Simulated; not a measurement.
# Relaxing RbBa

Method: DFT PBE, scalar-relativistic, plane waves, PAW. Cutoff 420 eV, Γ-centred k mesh, Gaussian smearing, no spin polarisation in the final step.

The start puts RbBa on the caesium chloride structure type (Pm-3m, No. 221), with Rb in place of Cs, Ba in place of Cl, at a guessed volume.

```yaml
crystal:
  lattice:
    - [4.32342, 0.00000, 0.00000]
    - [0.00000, 4.32342, 0.00000]
    - [0.00000, 0.00000, 4.32342]
  atoms:
    - { symbol: Rb, position: [0.00000, 0.00000, 0.00000] }
    - { symbol: Ba, position: [0.50000, 0.50000, 0.50000] }
```

Steps on the 4×4×4 mesh (2 atoms). 7 of 7 steps are shown, and the free energy counts from the last. Trial steps that were taken back and renewals of the plane-wave basis can be among the rows.

| step | ΔF (meV/atom) | V (Å³/atom) | P (GPa) |
| --- | --- | --- | --- |
| 1 | 576.7 | 40.41 | 7.33 |
| 2 | 349.1 | 46.61 | 4.74 |
| 3 | 189.5 | 53.42 | 3.11 |
| 4 | 71.7 | 61.05 | 1.76 |
| 5 | 17.2 | 69.21 | 0.47 |
| 6 | 11.6 | 72.76 | 0.05 |
| 7 | 0.0 | 72.76 | 0.26 |

Steps on the 10×10×10 mesh (2 atoms). 4 of 4 steps are shown, and the free energy counts from the last.

```json
{"step": "1", "ΔF (meV/atom)": "2.4", "V (Å³/atom)": "72.76", "P (GPa)": "0.25"}
{"step": "2", "ΔF (meV/atom)": "1.6", "V (Å³/atom)": "73.35", "P (GPa)": "0.20"}
{"step": "3", "ΔF (meV/atom)": "0.0", "V (Å³/atom)": "75.90", "P (GPa)": "0.01"}
{"step": "4", "ΔF (meV/atom)": "0.0", "V (Å³/atom)": "75.90", "P (GPa)": "0.01"}
```

A final relaxation ran on a 10×10×10 mesh. The relaxed crystal, Pm-3m (No. 221):

```
Rb Ba
1.0
     5.33449    0.00000    0.00000
     0.00000    5.33449    0.00000
     0.00000    0.00000    5.33449
Rb Ba
1 1
Direct
  0.00000 0.00000 0.00000
  0.50000 0.50000 0.50000
```

```yaml
Volume_per_atom: 75.90 Å³
Density: 2.44 g/cm³
Energy_over_the_elements: 0.19 eV/atom
Gap_on_the_10×10×10_mesh: 0 eV (a metal)
```

Energies over the elements count from the elements' standard structures at the same level, with no empirical corrections.

The final run used a 10×10×10 mesh on its 2-atom cell and 0.10 eV smearing. The k mesh leaves about 4 meV/atom of noise in metals.

A structure relaxed within its symmetry needn't be a true minimum.

Cost: 3 runs of about 0.91 core-minutes in all, on Intel Xeon Platinum 8259CL (Skylake/Cascade Lake) (shared hosts).